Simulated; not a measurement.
Nudged elastic band run: CH5B

The input (input.yaml):

```yaml
crystal:
  periodic: [false, false, false]
  atoms:
    - { symbol: B, position_ang: [-0.246435, -0.851237, 0.04411] }
    - { symbol: C, position_ang: [0.13917, 0.652276, 0.015527] }
    - { symbol: H, position_ang: [0.316419, -1.623229, 0.788488] }
    - { symbol: H, position_ang: [-1.062304, -1.300044, -0.730368] }
    - { symbol: H, position_ang: [0.56871, 1.051441, 0.946452] }
    - { symbol: H, position_ang: [0.970232, 0.667087, -0.725466] }
    - { symbol: H, position_ang: [-0.624592, 1.335606, -0.384343] }
basis:
  gaussian: { orbitals: def2-SVP }
hamiltonian:
  xc: r2scan
  dispersion: d4
neb:
  order_check: false
  images: 5
  f_tol: 0.05
  max_iterations: 60
  final_atoms:
    - { symbol: B, position_ang: [-0.24740014, -0.85106799, 0.03518116] }
    - { symbol: C, position_ang: [0.1312964, 0.64906089, -0.08971263] }
    - { symbol: H, position_ang: [-0.92782293, -1.2470164, 0.95557272] }
    - { symbol: H, position_ang: [0.1940293, -1.67031456, -0.73997551] }
    - { symbol: H, position_ang: [1.06843834, 0.70436525, 0.50914555] }
    - { symbol: H, position_ang: [0.40674361, 0.98869349, -1.09927278] }
    - { symbol: H, position_ang: [-0.56408458, 1.35817931, 0.3834615] }
  initial_path:
    images:
      - { positions_ang: [[-0.246435, -0.851237, 0.04411], [0.13917, 0.652276, 0.015527], [0.316419, -1.623229, 0.788488], [-1.062304, -1.300044, -0.730368], [0.56871, 1.051441, 0.946452], [0.970232, 0.667087, -0.725466], [-0.624592, 1.335606, -0.384343]] }
      - { positions_ang: [[-0.23792656, -0.86940298, 0.0539113], [0.1525015, 0.65270574, 0.00017613], [0.20717799, -1.58988607, 0.84173789], [-0.96640384, -1.31225286, -0.7663263], [0.62021627, 1.01617769, 0.92144674], [0.92987367, 0.70909515, -0.78692019], [-0.64423903, 1.32546333, -0.30962556]] }
      - { positions_ang: [[-0.22941813, -0.88756896, 0.06371261], [0.165833, 0.65313548, -0.01517475], [0.09793698, -1.55654315, 0.89498779], [-0.87050369, -1.32446172, -0.80228461], [0.67172254, 0.98091438, 0.89644147], [0.88951535, 0.7511033, -0.84837439], [-0.66388605, 1.31532066, -0.23490812]] }
      - { positions_ang: [[-0.22090969, -0.90573494, 0.07351391], [0.1791645, 0.65356522, -0.03052562], [-0.01130403, -1.52320022, 0.94823768], [-0.77460353, -1.33667058, -0.83824291], [0.72322881, 0.94565106, 0.87143621], [0.84915702, 0.79311146, -0.90982858], [-0.68353308, 1.305178, -0.16019068]] }
      - { positions_ang: [[-0.22973984, -0.88751262, 0.06073633], [0.16320847, 0.65206378, -0.05025463], [-0.31681033, -1.43113895, 0.95068269], [-0.45172592, -1.44788524, -0.80548711], [0.83829865, 0.86522246, 0.75067265], [0.70168588, 0.85830547, -0.97297665], [-0.64371691, 1.3228451, 0.02102671]] }
      - { positions_ang: [[-0.23856999, -0.86929031, 0.04795874], [0.14725244, 0.65056234, -0.06998363], [-0.62231663, -1.33907768, 0.95312771], [-0.12884831, -1.5590999, -0.77273131], [0.95336849, 0.78479386, 0.6299091], [0.55421475, 0.92349948, -1.03612472], [-0.60390075, 1.34051221, 0.20224411]] }
      - { positions_ang: [[-0.24740014, -0.85106799, 0.03518116], [0.1312964, 0.64906089, -0.08971263], [-0.92782293, -1.2470164, 0.95557272], [0.1940293, -1.67031456, -0.73997551], [1.06843834, 0.70436525, 0.50914555], [0.40674361, 0.98869349, -1.09927278], [-0.56408458, 1.35817931, 0.3834615]] }
```

Command:

```bash
$ dft run input.yaml --threads 1 --pin off --max-ram 2048MiB --backend cpu --events-out ev --progress --plain --runs-dir out
```

Output, in part (warnings, iteration lines, the closing report on the highest movable image, with atoms numbered from 0):

```
NEB end point (image 0): max|allowed force component| = 7.710e-3 eV/Å (the criterion of neb.relax_end_points is 1.000e-2)
NEB end point (image 6): max|allowed force component| = 9.242e-4 eV/Å (the criterion of neb.relax_end_points is 1.000e-2)
NEB iter   1: max|band force component| = 5.940e0 eV/Å  barrier→ = 0.9608 eV  barrier← = 0.9608 eV  Δτ_max = 0.1941 Å  (160 SCF iters)
NEB iter   2: max|band force component| = 1.521e0 eV/Å  barrier→ = 0.1369 eV  barrier← = 0.1369 eV  Δτ_max = 0.1879 Å  (127 SCF iters)
NEB iter   3: max|band force component| = 2.113e0 eV/Å  barrier→ = 0.1966 eV  barrier← = 0.1966 eV  Δτ_max = 0.1009 Å  (126 SCF iters)
NEB iter   4: max|band force component| = 6.107e-1 eV/Å  barrier→ = 0.0239 eV  barrier← = 0.0239 eV  Δτ_max = 0.0420 Å  (130 SCF iters)
NEB iter   5: max|band force component| = 1.166e-1 eV/Å  barrier→ = 0.0091 eV  barrier← = 0.0092 eV  CI = image 2  Δτ_max = 0.1034 Å  (135 SCF iters)
NEB iter   6: max|band force component| = 1.674e-1 eV/Å  barrier→ = 0.0110 eV  barrier← = 0.0110 eV  CI = image 2  Δτ_max = 0.0098 Å  (127 SCF iters)
NEB iter   7: max|band force component| = 5.677e-2 eV/Å  barrier→ = 0.0105 eV  barrier← = 0.0105 eV  CI = image 2  Δτ_max = 0.0101 Å  (122 SCF iters)
NEB iter   8: max|band force component| = 1.742e-2 eV/Å  barrier→ = 0.0104 eV  barrier← = 0.0104 eV  CI = image 2  Δτ_max = 0.0000 Å  (229 SCF iters)
Total energy: -1791.49893168 eV, -65.8363714175 hartree
Atom 0 at    -0.225181    -0.860484     0.051448 Å, force    -0.000632    -0.002842     0.003053 eV/Å
Atom 1 at     0.210284     0.632079    -0.000399 Å, force     0.000937     0.000623    -0.001773 eV/Å
Atom 2 at     0.000090    -1.576944     1.001284 Å, force    -0.000388     0.001421    -0.001087 eV/Å
Atom 3 at    -0.816894    -1.338994    -0.891699 Å, force     0.000228     0.000618    -0.000762 eV/Å
Atom 4 at     0.747497     1.018610     0.876814 Å, force     0.000721    -0.000447     0.000329 eV/Å
Atom 5 at     0.828422     0.797336    -0.903211 Å, force    -0.000050     0.001062     0.000369 eV/Å
Atom 6 at    -0.683018     1.260297    -0.179838 Å, force    -0.000816    -0.000434    -0.000129 eV/Å
Dipole moment:     0.034749     0.163466    -0.031768 e Å
```

The forces met the threshold. Beside the main top the profile has a ripple of under 15 meV (maxima at images 2, 5), which may be a very shallow well or noise. A vibrational analysis at the climbing image gives one clearly imaginary mode, 174i cm⁻¹: a first-order saddle point.

Final band (atoms are numbered from 1 in the order of the input):

```json
{"image": "0", "path coordinate (Å)": "0.00", "energy (eV)": "0.000", "dihedral H4–B1–C2–H7 (°)": "26"}
{"image": "1", "path coordinate (Å)": "0.32", "energy (eV)": "0.005", "dihedral H4–B1–C2–H7 (°)": "41"}
{"image": "2", "path coordinate (Å)": "0.64", "energy (eV)": "0.010", "dihedral H4–B1–C2–H7 (°)": "57"}
{"image": "3", "path coordinate (Å)": "1.10", "energy (eV)": "0.002", "dihedral H4–B1–C2–H7 (°)": "80"}
{"image": "4", "path coordinate (Å)": "1.56", "energy (eV)": "0.006", "dihedral H4–B1–C2–H7 (°)": "106"}
{"image": "5", "path coordinate (Å)": "2.02", "energy (eV)": "0.009", "dihedral H4–B1–C2–H7 (°)": "133"}
{"image": "6", "path coordinate (Å)": "2.49", "energy (eV)": "0.000", "dihedral H4–B1–C2–H7 (°)": "158"}
```

Time of the run: 35 s on 1 thread of AMD EPYC 9R14 (Zen 4), on a shared host, peak memory 0.2 GiB.
